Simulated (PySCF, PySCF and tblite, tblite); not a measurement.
# C5H5N: telling isomers apart by computed NMR, part 2 of 3

PySCF and tblite. Atoms count from 0. Earlier steps stand in the parts before.

## 11. Boltzmann average, isomer B: properties at mPW1PW91/pcSseg-1 in chloroform

The job: settings as JSON, then the geometry in Å.

```
{"job": {"study": "conf", "smiles": "C=C1C=CN=C1", "search": {"seed": 1952, "n_embed": 45, "ff_keep": 10, "window": 2.5, "nmax": 6, "temps": [250, 298.15, 350], "t_ref": 298.15, "order": 0.001}, "level": {"nmr": {"xc": "mPW1PW91", "basis": "pcSseg-1", "solvent": "chloroform"}, "sp": {"xc": "B3LYP", "basis": "def2-TZVP", "solvent": "chloroform"}, "j": {"xc": "B3LYP", "basis": {"default": "6-31G*", "H": "pcJ-1"}, "nuclei": ["H", "F", "P", "Si", "B"]}}, "kind": "conf"}, "charge": 0, "multiplicity": 1}
C     -1.804091    -0.238691    -0.099261
C     -0.490612    -0.016333    -0.030569
C      0.613671    -0.963661     0.060079
C      1.736672    -0.225812     0.104548
N      1.471350     1.153673     0.050093
C      0.200188     1.286082    -0.027735
H     -2.211549    -1.236910    -0.093746
H     -2.508541     0.574518    -0.162897
H      0.516612    -2.030527     0.083931
H      2.759656    -0.546722     0.172930
H     -0.277931     2.247054    -0.083337
```

The log of the run:

```text
conformer  sym    E(xTB)   E(DFT)   G(298.15 K)  weight  dipole/D
    1     Cs      0.000    0.000    0.000   1.0000    3.840

mean shielding (ppm) by class
class atoms           250 K   298.15 K      350 K
  0 C  0             42.715     42.715     42.715
  1 C  1             30.184     30.184     30.184
  2 C  2             63.821     63.821     63.821
  3 C  3             29.985     29.985     29.985
  4 N  4            -94.892    -94.892    -94.892
  5 C  5             21.342     21.342     21.342
  6 H  6             24.677     24.677     24.677
  7 H  7             24.821     24.821     24.821
  8 H  8             25.251     25.251     25.251
  9 H  9             24.156     24.156     24.156
 10 H  10             23.82      23.82      23.82
```

The search (ETKDG and KDG, MMFF94s, GFN2-xTB) embedded 45 structures, kept 1 distinct ones after the force field and 1 after xTB; 1 was carried on (window 2.5 kcal/mol at the search's own energies). Energies: B3LYP/def2-TZVP in chloroform with D3(BJ).

The conformers at 298 K:

| no. | group | mirror pair | ΔE xTB | ΔE DFT | ΔG | weight (%) | μ (D) | A, B, C (GHz) |
| --- | --- | --- | --- | --- | --- | --- | --- | --- |
| 1 | Cs | no | 0.00 | 0.00 | 0.00 | 100.0 | 3.84 | 8.85, 3.88, 2.70 |

Energies in kcal/mol. ΔG holds xTB vibrations and rotation, symmetry numbers and mirror pairs.

Shifts against references run at the same level (13C TMS 186.7, 1H TMS 31.75 ppm of shielding), by class of atoms, at 298 K:

| atoms | environment | average |
| --- | --- | --- |
| C5 | C=N carbon | 165.4 |
| C3 | alkene CH | 156.7 |
| C1 | fully substituted alkene carbon | 156.5 |
| C0 | terminal =CH2 carbon | 144.0 |
| C2 | alkene CH | 122.9 |
| H10 | hydrogen on a C=N carbon | 7.93 |
| H9 | hydrogen on an alkene CH | 7.59 |
| H6 | hydrogen on a terminal =CH2 carbon | 7.07 |
| H7 | hydrogen on a terminal =CH2 carbon | 6.93 |
| H8 | hydrogen on an alkene CH | 6.50 |
| N4 | imine nitrogen | -94.9 (σ) |

Couplings (Hz, B3LYP/6-31G*+pcJ-1; one pair named for each class), from conformers that hold 100 % of the weight:

| pair | bonds | average |
| --- | --- | --- |
| H6–H7 | 2 | -0.6 |
| H8–H9 | 3 | 4.0 |
| H7–H8 | 4 | -1.8 |
| H9–H10 | 4 | -1.0 |
| H8–H10 | 4 | 0.9 |
| H6–H10 | 4 | -0.7 |
| H7–H10 | 4 | 0.7 |
| H6–H8 | 4 | -0.6 |

Effective distances for nuclear Overhauser effects, ⟨r⁻⁶⟩^(−1/6) over all pairs of two classes (Å): H6···H7 1.84; H8···H9 2.69; H7···H10 2.79; H6···H8 2.85; H6···H10 3.98; H7···H8 4.00.

## 12. GFN2-xTB relaxation, isomer C, conformer 1

The job: settings as JSON, then the geometry in Å.

```
{"job": {"xc": "GFN2-xTB", "basis": "xTB", "kind": "relax"}, "charge": 0, "multiplicity": 1}
N      2.145500     0.466700    -0.205100
C      0.877600     0.235700    -0.098300
C     -0.158000     1.256400    -0.091100
C     -1.311900     0.595200     0.040600
C     -1.067000    -0.822400     0.155600
C      0.235700    -1.085000     0.067800
H      2.672100    -0.400400    -0.175700
H      0.011500     2.320400    -0.191600
H     -2.290400     1.027200     0.088400
H     -1.851600    -1.557400     0.273700
H      0.741800    -2.033800     0.109600
```

The log of the run:

```text
step      E/eV     max force
  0    -437.74995    2.698
  1    -437.77501    2.450
  2    -437.81637    0.312
  3    -437.82230    0.297
  4    -437.83326    0.228
  5    -437.83551    0.187
  6    -437.83820    0.138
  7    -437.83963    0.125
  8    -437.84102    0.110
  9    -437.84219    0.094
 10    -437.84337    0.122
 11    -437.84440    0.111
 12    -437.84519    0.060
 13    -437.84565    0.054
 14    -437.84589    0.052
 15    -437.84601    0.034
 16    -437.84601    0.034
 17    -437.84605    0.027
 18    -437.84610    0.017
 19    -437.84612    0.014
 20    -437.84615    0.012
 21    -437.84616    0.008
 22    -437.84617    0.006
 23    -437.84617    0.006
 24    -437.84617    0.003
```

Relaxing gained 0.096 eV and moved the atoms by 0.05 Å on average (rms).

## 13. Shieldings, isomer C, conformer 1: mPW1PW91/pcSseg-1 in chloroform

The job: settings as JSON, then the geometry in Å.

```
{"job": {"xc": "mPW1PW91", "basis": "pcSseg-1", "solvent": "chloroform", "kind": "nmr", "pop": false}, "charge": 0, "multiplicity": 1}
N      2.137263     0.480563    -0.207823
C      0.909894     0.210015    -0.090235
C     -0.155589     1.231714    -0.092805
C     -1.328037     0.605383     0.050287
C     -1.097103    -0.843293     0.153091
C      0.214513    -1.088686     0.071646
H      2.760040    -0.326076    -0.188935
H      0.041935     2.280157    -0.195748
H     -2.306217     1.050023     0.088950
H     -1.889942    -1.560350     0.274346
H      0.718666    -2.036779     0.111263
```

The log of the run:

```text
coarse grid: 9592 points
cycle   1  E = -248.0740137055  dE =  1.038e+00  |g| = 3.694e-01  |ddm| = 3.200e+00
cycle   2  E = -248.0709046955  dE =  3.109e-03  |g| = 4.155e-01  |ddm| = 8.546e-01
cycle   3  E = -248.1065983884  dE = -3.569e-02  |g| = 1.002e-01  |ddm| = 4.364e-01
cycle   4  E = -248.1087013960  dE = -2.103e-03  |g| = 3.403e-02  |ddm| = 1.067e-01
cycle   5  E = -248.1089747763  dE = -2.734e-04  |g| = 4.654e-03  |ddm| = 3.712e-02
cycle   6  E = -248.1089779175  dE = -3.141e-06  |g| = 2.816e-03  |ddm| = 6.332e-03
final grid: 93896 points
cycle   7  E = -248.1447281887  dE = -2.082e-05  |g| = 6.567e-03  |ddm| = 3.132e-02
cycle   8  E = -248.1447140538  dE =  1.413e-05  |g| = 9.945e-03  |ddm| = 1.249e-02
cycle   9  E = -248.1447390067  dE = -2.495e-05  |g| = 1.229e-03  |ddm| = 7.826e-03
cycle  10  E = -248.1447393840  dE = -3.773e-07  |g| = 1.194e-04  |ddm| = 1.108e-03
cycle  11  E = -248.1447393839  dE =  1.142e-10  |g| = 1.276e-04  |ddm| = 2.162e-04
cycle  12  E = -248.1447393876  dE = -3.717e-09  |g| = 1.402e-05  |ddm| = 1.125e-04
cycle  13  E = -248.1447393877  dE = -3.286e-11  |g| = 7.050e-06  |ddm| = 1.912e-05
converged SCF energy = -248.1447393877

GIAO shielding tensors (ppm)
atom      isotropic    diamagn.    paramagn.     s11        s22        s33       span
  0 N     -125.455     322.421    -447.877   -517.654    -94.550    235.838    753.492
  1 C       -2.448     251.227    -253.675   -100.155     -5.644     98.457    198.612
  2 C       51.204     250.333    -199.129    -66.719     78.623    141.707    208.426
  3 C       35.446     252.192    -216.746    -85.151     45.081    146.409    231.560
  4 C       36.396     252.976    -216.580    -80.933     43.764    146.356    227.288
  5 C       62.518     253.603    -191.086    -46.396     94.880    139.069    185.465
  6 H       19.303      32.010     -12.707      8.641     23.137     26.131     17.489
  7 H       25.413      30.886      -5.473     23.155     25.187     27.898      4.742
  8 H       24.562      30.455      -5.893     22.185     24.640     26.860      4.675
  9 H       24.618      30.662      -6.044     22.448     24.649     26.759      4.311
 10 H       26.159      31.871      -5.712     24.356     25.438     28.682      4.325
```

It took 7.9 s on 1 thread of Arm Neoverse V1, shared host.

This run: HOMO -6.85 eV, LUMO -2.43 eV; dipole 2.46 D.

## 14. Single-point energy, isomer C, conformer 1: B3LYP/def2-TZVP in chloroform

Changed since step 13:

```diff
@@ -1,2 +1,2 @@
-{"job": {"xc": "mPW1PW91", "basis": "pcSseg-1", "solvent": "chloroform", "kind": "nmr", "pop": false}, "charge": 0, "multiplicity": 1}
+{"job": {"xc": "B3LYP", "basis": "def2-TZVP", "solvent": "chloroform", "kind": "sp"}, "charge": 0, "multiplicity": 1}
 N      2.137263     0.480563    -0.207823
```

The log of the run:

```text
coarse grid: 9592 points
cycle   1  E = -248.2928378450  dE =  9.747e-01  |g| = 4.396e-01  |ddm| = 2.869e+00
cycle   2  E = -248.2762433985  dE =  1.659e-02  |g| = 5.319e-01  |ddm| = 2.165e+00
cycle   3  E = -248.3377823040  dE = -6.154e-02  |g| = 1.154e-01  |ddm| = 1.451e+00
cycle   4  E = -248.3402054902  dE = -2.423e-03  |g| = 5.158e-02  |ddm| = 1.863e-01
cycle   5  E = -248.3408402222  dE = -6.347e-04  |g| = 5.736e-03  |ddm| = 6.908e-02
cycle   6  E = -248.3408442429  dE = -4.021e-06  |g| = 3.825e-03  |ddm| = 7.679e-03
cycle   7  E = -248.3408479492  dE = -3.706e-06  |g| = 4.141e-04  |ddm| = 2.861e-03
final grid: 93896 points
cycle   8  E = -248.3324422582  dE = -4.726e-05  |g| = 5.246e-03  |ddm| = 9.714e-02
cycle   9  E = -248.3324411233  dE =  1.135e-06  |g| = 5.651e-03  |ddm| = 1.963e-02
cycle  10  E = -248.3324486515  dE = -7.528e-06  |g| = 6.646e-04  |ddm| = 9.921e-03
cycle  11  E = -248.3324486897  dE = -3.817e-08  |g| = 5.128e-04  |ddm| = 1.712e-03
cycle  12  E = -248.3324487517  dE = -6.205e-08  |g| = 3.245e-05  |ddm| = 5.625e-04
cycle  13  E = -248.3324487519  dE = -2.083e-10  |g| = 8.262e-06  |ddm| = 5.509e-05
converged SCF energy = -248.3324487519
```

It took 8.9 s on 1 thread of Arm Neoverse V1, shared host.

Key values: HOMO -6.54 eV, LUMO -2.57 eV; dipole 2.61 D.

## 15. Couplings, isomer C, conformer 1: B3LYP/6-31G*+pcJ-1

Changed since step 14:

```diff
@@ -1,2 +1,2 @@
-{"job": {"xc": "B3LYP", "basis": "def2-TZVP", "solvent": "chloroform", "kind": "sp"}, "charge": 0, "multiplicity": 1}
+{"job": {"xc": "B3LYP", "basis": {"default": "6-31G*", "H": "pcJ-1"}, "nuclei": ["H", "F", "P", "Si", "B"], "kind": "j"}, "charge": 0, "multiplicity": 1}
 N      2.137263     0.480563    -0.207823
```

The log of the run:

```text
coarse grid: 9592 points
cycle   1  E = -248.2304242668  dE =  1.010e+00  |g| = 4.309e-01  |ddm| = 3.408e+00
cycle   2  E = -248.2133684137  dE =  1.706e-02  |g| = 5.234e-01  |ddm| = 1.089e+00
cycle   3  E = -248.2733493689  dE = -5.998e-02  |g| = 1.567e-01  |ddm| = 6.339e-01
cycle   4  E = -248.2793659064  dE = -6.017e-03  |g| = 3.635e-02  |ddm| = 1.738e-01
cycle   5  E = -248.2796765779  dE = -3.107e-04  |g| = 1.208e-02  |ddm| = 4.496e-02
cycle   6  E = -248.2797095497  dE = -3.297e-05  |g| = 4.562e-03  |ddm| = 1.492e-02
cycle   7  E = -248.2797150141  dE = -5.464e-06  |g| = 5.447e-04  |ddm| = 4.787e-03
final grid: 93896 points
cycle   8  E = -248.2321628203  dE = -2.470e-05  |g| = 5.241e-03  |ddm| = 2.320e-02
cycle   9  E = -248.2321625190  dE =  3.013e-07  |g| = 5.453e-03  |ddm| = 1.131e-02
cycle  10  E = -248.2321702250  dE = -7.706e-06  |g| = 4.788e-04  |ddm| = 5.857e-03
cycle  11  E = -248.2321702677  dE = -4.271e-08  |g| = 2.661e-04  |ddm| = 6.991e-04
cycle  12  E = -248.2321702856  dE = -1.789e-08  |g| = 5.339e-05  |ddm| = 2.617e-04
cycle  13  E = -248.2321702860  dE = -3.880e-10  |g| = 3.587e-05  |ddm| = 7.965e-05
cycle  14  E = -248.2321702864  dE = -3.328e-10  |g| = 2.722e-06  |ddm| = 3.413e-05
converged SCF energy = -248.2321702864

Indirect spin-spin couplings (Hz)
  i      j    bonds     total        FC       PSO       DSO        SD
  6 H    7 H    4     -2.095    -1.217     1.359    -2.238         -
  6 H    8 H    5      1.314     1.985     1.051    -1.722         -
  6 H    9 H    5      0.509     0.931     0.919    -1.342         -
  7 H    8 H    3      6.640     7.230     0.631    -1.220         -
  7 H   10 H    4      1.740     2.473     1.423    -2.156         -
  8 H    9 H    3      3.185     3.348     0.636    -0.799         -
  9 H   10 H    3      6.624     7.213     0.594    -1.184         -
```

Run time: 7.4 s. Hardware: 1 thread of Arm Neoverse V1, shared host.

This run: HOMO -6.26 eV, LUMO -2.20 eV; dipole 1.92 D.

## 16. Boltzmann average, isomer C: properties at mPW1PW91/pcSseg-1 in chloroform

The job: settings as JSON, then the geometry in Å.

```
{"job": {"study": "conf", "smiles": "N=C1C=CC=C1", "search": {"seed": 1952, "n_embed": 45, "ff_keep": 10, "window": 2.5, "nmax": 6, "temps": [250, 298.15, 350], "t_ref": 298.15, "order": 0.001}, "level": {"nmr": {"xc": "mPW1PW91", "basis": "pcSseg-1", "solvent": "chloroform"}, "sp": {"xc": "B3LYP", "basis": "def2-TZVP", "solvent": "chloroform"}, "j": {"xc": "B3LYP", "basis": {"default": "6-31G*", "H": "pcJ-1"}, "nuclei": ["H", "F", "P", "Si", "B"]}}, "kind": "conf"}, "charge": 0, "multiplicity": 1}
N      2.137263     0.480563    -0.207823
C      0.909894     0.210015    -0.090235
C     -0.155589     1.231714    -0.092805
C     -1.328037     0.605383     0.050287
C     -1.097103    -0.843293     0.153091
C      0.214513    -1.088686     0.071646
H      2.760040    -0.326076    -0.188935
H      0.041935     2.280157    -0.195748
H     -2.306217     1.050023     0.088950
H     -1.889942    -1.560350     0.274346
H      0.718666    -2.036779     0.111263
```

The log of the run:

```text
conformer  sym    E(xTB)   E(DFT)   G(298.15 K)  weight  dipole/D
    1     Cs      0.000    0.000    0.000   1.0000    2.609

mean shielding (ppm) by class
class atoms           250 K   298.15 K      350 K
  0 N  0           -125.455   -125.455   -125.455
  1 C  1             -2.447     -2.447     -2.447
  2 C  2             51.204     51.204     51.204
  3 C  3             35.446     35.446     35.446
  4 C  4             36.396     36.396     36.396
  5 C  5             62.518     62.518     62.518
  6 H  6             19.303     19.303     19.303
  7 H  7             25.413     25.413     25.413
  8 H  8             24.562     24.562     24.562
  9 H  9             24.619     24.619     24.619
 10 H  10            26.159     26.159     26.159
```

The search (ETKDG and KDG, MMFF94s, GFN2-xTB) embedded 45 structures, kept 1 distinct ones after the force field and 1 after xTB; 1 was carried on (window 2.5 kcal/mol at the search's own energies). Energies: B3LYP/def2-TZVP in chloroform with D3(BJ).

The conformers at 298 K:

| no. | group | mirror pair | ΔE xTB | ΔE DFT | ΔG | weight (%) | μ (D) | A, B, C (GHz) |
| --- | --- | --- | --- | --- | --- | --- | --- | --- |
| 1 | Cs | no | 0.00 | 0.00 | 0.00 | 100.0 | 2.61 | 8.39, 3.94, 2.68 |

Energies in kcal/mol. ΔG holds xTB vibrations and rotation, symmetry numbers and mirror pairs.

Shifts against references run at the same level (13C TMS 186.7, 1H TMS 31.75 ppm of shielding), by class of atoms, at 298 K:

| atoms | environment | average |
| --- | --- | --- |
| C1 | C=N carbon | 189.2 |
| C3 | alkene CH | 151.3 |
| C4 | alkene CH | 150.3 |
| C2 | alkene CH | 135.5 |
| C5 | alkene CH | 124.2 |
| H6 | hydrogen on an imine nitrogen | 12.44 |
| H8 | hydrogen on an alkene CH | 7.18 |
| H9 | hydrogen on an alkene CH | 7.13 |
| H7 | hydrogen on an alkene CH | 6.33 |
| H10 | hydrogen on an alkene CH | 5.59 |
| N0 | imine nitrogen | -125.5 (σ) |

Couplings (Hz, B3LYP/6-31G*+pcJ-1; one pair named for each class), from conformers that hold 100 % of the weight:

| pair | bonds | average |
| --- | --- | --- |
| H7–H8 | 3 | 6.6 |
| H9–H10 | 3 | 6.6 |
| H8–H9 | 3 | 3.2 |
| H6–H7 | 4 | -2.1 |
| H7–H10 | 4 | 1.7 |

Effective distances for nuclear Overhauser effects, ⟨r⁻⁶⟩^(−1/6) over all pairs of two classes (Å): H8···H9 2.65; H9···H10 2.66; H7···H8 2.67; H6···H10 2.68; H6···H7 3.77.

## 17. GFN2-xTB relaxation, isomer D, conformer 1

The job: settings as JSON, then the geometry in Å.

```
{"job": {"xc": "GFN2-xTB", "basis": "xTB", "kind": "relax"}, "charge": 0, "multiplicity": 1}
C      1.982400    -0.194300     0.125700
C      0.665900     0.080200     0.050100
C     -0.379300    -0.878300    -0.140000
C     -1.568600    -0.244100    -0.163600
C     -1.152900     1.132300     0.061300
N      0.119600     1.326100     0.174600
H      2.359300    -1.195700     0.024100
H      2.690600     0.617500     0.288400
H     -0.229600    -1.938400    -0.265600
H     -2.567900    -0.628700    -0.275700
H     -1.914100     1.926200     0.094800
```

The log of the run:

```text
step      E/eV     max force
  0    -438.08126    2.225
  1    -438.17501    1.246
  2    -438.20009    0.578
  3    -438.21484    0.372
  4    -438.22491    0.173
  5    -438.22672    0.125
  6    -438.22788    0.108
  7    -438.22864    0.113
  8    -438.22948    0.083
  9    -438.23016    0.075
 10    -438.23051    0.061
 11    -438.23078    0.057
 12    -438.23114    0.072
 13    -438.23165    0.078
 14    -438.23211    0.066
 15    -438.23243    0.042
 16    -438.23263    0.038
 17    -438.23263    0.038
 18    -438.23271    0.026
 19    -438.23282    0.030
 20    -438.23286    0.022
 21    -438.23291    0.022
 22    -438.23295    0.015
 23    -438.23297    0.014
 24    -438.23298    0.009
 25    -438.23299    0.007
 26    -438.23299    0.008
 27    -438.23300    0.009
 28    -438.23300    0.010
 29    -438.23301    0.009
 30    -438.23302    0.006
 31    -438.23302    0.006
 32    -438.23302    0.006
 33    -438.23303    0.005
 34    -438.23303    0.003
```

Relaxing gained 0.152 eV and moved the atoms by 0.05 Å on average (rms).

## 18. Shieldings, isomer D, conformer 1: mPW1PW91/pcSseg-1 in chloroform

The job: settings as JSON, then the geometry in Å.

```
{"job": {"xc": "mPW1PW91", "basis": "pcSseg-1", "solvent": "chloroform", "kind": "nmr", "pop": false}, "charge": 0, "multiplicity": 1}
C      1.982914    -0.173936     0.127763
C      0.667187     0.039875     0.053613
C     -0.403401    -0.940951    -0.153928
C     -1.554269    -0.245544    -0.153191
C     -1.176400     1.146313     0.053553
N      0.092296     1.313262     0.172128
H      2.398167    -1.162770     0.033436
H      2.662207     0.645518     0.284925
H     -0.244562    -1.994479    -0.276125
H     -2.559381    -0.601506    -0.275773
H     -1.859335     1.976888     0.107634
```

The log of the run:

```text
coarse grid: 9592 points
cycle   1  E = -248.0865084702  dE =  1.039e+00  |g| = 3.323e-01  |ddm| = 3.162e+00
cycle   2  E = -248.0790023630  dE =  7.506e-03  |g| = 4.064e-01  |ddm| = 7.536e-01
cycle   3  E = -248.1138745121  dE = -3.487e-02  |g| = 9.386e-02  |ddm| = 3.730e-01
cycle   4  E = -248.1156820807  dE = -1.808e-03  |g| = 2.871e-02  |ddm| = 8.172e-02
cycle   5  E = -248.1158685448  dE = -1.865e-04  |g| = 7.282e-03  |ddm| = 2.884e-02
cycle   6  E = -248.1158789648  dE = -1.042e-05  |g| = 3.388e-03  |ddm| = 7.886e-03
cycle   7  E = -248.1158820567  dE = -3.092e-06  |g| = 7.598e-04  |ddm| = 3.135e-03
final grid: 93896 points
cycle   8  E = -248.1524981906  dE = -2.625e-05  |g| = 4.048e-03  |ddm| = 3.021e-02
cycle   9  E = -248.1524986041  dE = -4.134e-07  |g| = 3.991e-03  |ddm| = 7.682e-03
cycle  10  E = -248.1525024452  dE = -3.841e-06  |g| = 7.907e-04  |ddm| = 3.616e-03
cycle  11  E = -248.1525025905  dE = -1.454e-07  |g| = 1.921e-04  |ddm| = 7.014e-04
cycle  12  E = -248.1525025983  dE = -7.730e-09  |g| = 6.117e-05  |ddm| = 1.761e-04
cycle  13  E = -248.1525025991  dE = -8.711e-10  |g| = 1.834e-05  |ddm| = 6.259e-05
converged SCF energy = -248.1525025991

GIAO shielding tensors (ppm)
atom      isotropic    diamagn.    paramagn.     s11        s22        s33       span
  0 C       45.684     252.257    -206.572    -44.660     21.626    160.086    204.746
  1 C       17.882     257.221    -239.339    -80.278     28.668    105.256    185.533
  2 C       40.384     251.718    -211.334    -67.633     35.278    153.507    221.140
  3 C       50.346     255.110    -204.764    -53.965     59.878    145.126    199.092
  4 C       13.047     251.213    -238.166    -87.486     14.544    112.083    199.569
  5 N      -76.942     330.678    -407.620   -363.343   -100.531    233.049    596.392
  6 H       25.079      29.679      -4.601     22.855     24.113     28.268      5.413
  7 H       24.812      28.808      -3.996     22.775     23.709     27.952      5.176
  8 H       24.253      32.352      -8.100     22.507     23.905     26.345      3.839
  9 H       24.811      31.388      -6.577     23.131     23.898     27.405      4.274
 10 H       23.416      30.122      -6.706     21.972     22.729     25.548      3.576
```

Run time: 7.8 s. Hardware: 1 thread of Arm Neoverse V1, shared host.

In short: HOMO -7.50 eV, LUMO -2.33 eV; dipole 2.45 D.

## 19. Single-point energy, isomer D, conformer 1: B3LYP/def2-TZVP in chloroform

Changed since step 18:

```diff
@@ -1,2 +1,2 @@
-{"job": {"xc": "mPW1PW91", "basis": "pcSseg-1", "solvent": "chloroform", "kind": "nmr", "pop": false}, "charge": 0, "multiplicity": 1}
+{"job": {"xc": "B3LYP", "basis": "def2-TZVP", "solvent": "chloroform", "kind": "sp"}, "charge": 0, "multiplicity": 1}
 C      1.982914    -0.173936     0.127763
```

The log of the run:

```text
coarse grid: 9592 points
cycle   1  E = -248.3073820248  dE =  9.726e-01  |g| = 3.966e-01  |ddm| = 2.739e+00
cycle   2  E = -248.2854151419  dE =  2.197e-02  |g| = 5.187e-01  |ddm| = 1.453e+00
cycle   3  E = -248.3441462942  dE = -5.873e-02  |g| = 1.278e-01  |ddm| = 9.761e-01
cycle   4  E = -248.3473733665  dE = -3.227e-03  |g| = 3.820e-02  |ddm| = 1.085e-01
cycle   5  E = -248.3476940635  dE = -3.207e-04  |g| = 9.038e-03  |ddm| = 3.195e-02
cycle   6  E = -248.3477086379  dE = -1.457e-05  |g| = 4.555e-03  |ddm| = 8.265e-03
cycle   7  E = -248.3477141746  dE = -5.537e-06  |g| = 9.014e-04  |ddm| = 3.692e-03
final grid: 93896 points
cycle   8  E = -248.3399853428  dE = -4.673e-05  |g| = 4.990e-03  |ddm| = 8.858e-02
cycle   9  E = -248.3399846947  dE =  6.481e-07  |g| = 5.133e-03  |ddm| = 1.094e-02
cycle  10  E = -248.3399910765  dE = -6.382e-06  |g| = 9.663e-04  |ddm| = 5.429e-03
cycle  11  E = -248.3399912741  dE = -1.976e-07  |g| = 4.031e-04  |ddm| = 8.040e-04
cycle  12  E = -248.3399913128  dE = -3.871e-08  |g| = 7.449e-05  |ddm| = 2.817e-04
cycle  13  E = -248.3399913139  dE = -1.124e-09  |g| = 3.004e-05  |ddm| = 9.528e-05
cycle  14  E = -248.3399913141  dE = -2.014e-10  |g| = 8.613e-06  |ddm| = 3.031e-05
converged SCF energy = -248.3399913141
```

Run time: 9.7 s. Hardware: 1 thread of Arm Neoverse V1, shared host.

In short: HOMO -7.18 eV, LUMO -2.45 eV; dipole 2.45 D.

(Continued in part 3 of 3.)
